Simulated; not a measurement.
Surface energy of the (10-11) face of hcp Os at several levels of theory

No measured value is used here.

| level (code) | value (J/m²) |
|---|---|
| PBE | 3.48 |
| PBEsol | 3.91 |
| r²SCAN | 3.75 |

Density-functional levels without +SOC have no spin–orbit coupling. Computed faces are unreconstructed. Each level is taken at its own relaxed cell. The program's density-functional and Hartree–Fock values are scalar-relativistic unless marked +SOC, with PAW data made under PBE.

The program is a first-principles code.
